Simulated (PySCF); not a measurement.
Spin-orbit coupling and the first ionisation energy along group 16

Two-component X2C-1e calculated with PySCF 2.14: MP2 on generalised Hartree-Fock spinors (GMP2), with spin-orbit coupling off and on (screened by Boettger's factors); no Breit or QED terms. Values in eV; the references (NIST) lie between the lowest levels. Elements whose determinants are no pure J levels are left out.

```
                                    element                                   configurations  spin-free  with spin-orbit  shift  reference
            O (x2c-QZVPPall-2c, 1s2 frozen)                      [He] 2s2 2p4 → [He] 2s2 2p3     13.391           13.401  0.010     13.618
          Se (x2c-QZVPPall-2c, [Ne] frozen)            [Ar] 3d10 4s2 4p4 → [Ar] 3d10 4s2 4p3      9.410            9.527  0.117      9.752
     Te (x2c-QZVPPall-2c, [Ar] 3d10 frozen)            [Kr] 4d10 5s2 5p4 → [Kr] 4d10 5s2 5p3      8.549            8.779  0.229      9.010
Po (x2c-QZVPPall-2c, [Kr] 4d10 4f14 frozen)  [Xe] 4f14 5d10 6s2 6p4 → [Xe] 4f14 5d10 6s2 6p3      8.138            8.364  0.226      8.418
```

Problem. Estimate the missing row, S (x2c-QZVPPall-2c, [Ne] frozen).

Solution. The calculation gives spin-free 10.083; with spin-orbit 10.109; shift 0.026. The reference value is 10.360.

The largest shift is at Te, 0.229 eV, where spin-orbit coupling lowers the species with more electrons by more than the one with fewer (starting occupations 5p1/2^2 5p3/2^2 and 5p1/2^2 5p3/2^1).

What remains against the references is mostly the basis and correlation beyond MP2.
